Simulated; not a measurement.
C₄H₅ (SMILES [CH]1[C@@H]2C[C@H]12), doublet, at a GFN2-xTB geometry. Base run: the program with CAM-B3LYP/3-21G.

Input for the program:
Input:
```yaml
crystal:
  periodic: [false, false, false]
  atoms:
    - {symbol: C, position_ang: [-0.01104778, 1.15299217, 0.29268087]}
    - {symbol: C, position_ang: [0.00606920, -1.07161673, 0.36284337]}
    - {symbol: C, position_ang: [0.77792320, 0.05175663, -0.24703001]}
    - {symbol: C, position_ang: [-0.77530873, 0.03948149, -0.25730269]}
    - {symbol: H, position_ang: [-0.01656875, 2.16285392, -0.07926104]}
    - {symbol: H, position_ang: [-0.00045853, -1.14950133, 1.44290558]}
    - {symbol: H, position_ang: [0.01698984, -2.03272552, -0.13990186]}
    - {symbol: H, position_ang: [1.48440418, 0.00352078, -1.05567554]}
    - {symbol: H, position_ang: [-1.47018212, -0.01982922, -1.07521641]}
basis:
  gaussian:
    orbitals: 3-21G.json
hamiltonian:
  xc: cam_b3lyp
magnetization: {spin_polarized: true, initial_magnetization: 1}
```
The basis file holds 3-21G in the JSON format of the Basis Set Exchange.

The base run was repeated with changes; each row names its change, and settings that it needs were set with it.

| change | ΔE vs base (eV) | <S^2> |
|---|---|---|
| base | 0.00 | 0.752 |
| charge = 0; multiplicity = 4 | 7.29 | 3.755 |
| charge = 0; multiplicity = 4; reference = restricted open-shell | 7.34 | 3.750 |
| charge = -1; multiplicity = 1 | 2.02 | 0.000 |
| charge = 1; multiplicity = 1 | 7.14 | 0.000 |
| charge = 2; multiplicity = 2 | (withheld) | (withheld) |
| charge = 1; multiplicity = 3 | (withheld) | (withheld) |
| reference = restricted open-shell | 0.02 | 0.750 |
| charge = 0; multiplicity = 6 | 18.17 | 8.754 |

Problem. Fill in the missing entries.

Solution. 
- charge = 2; multiplicity = 2, ΔE vs base (eV): 25.58
- charge = 2; multiplicity = 2, <S^2>: 0.755
- charge = 1; multiplicity = 3, ΔE vs base (eV): 10.44
- charge = 1; multiplicity = 3, <S^2>: 2.008

All states are at the same geometry, so the differences are vertical. Another spin state of an ion may lie lower. Anions depend strongly on diffuse functions, and one that lies above the neutral species isn't bound at this level. A row whose <S^2> is well above S(S+1) is a mixture of spin states.
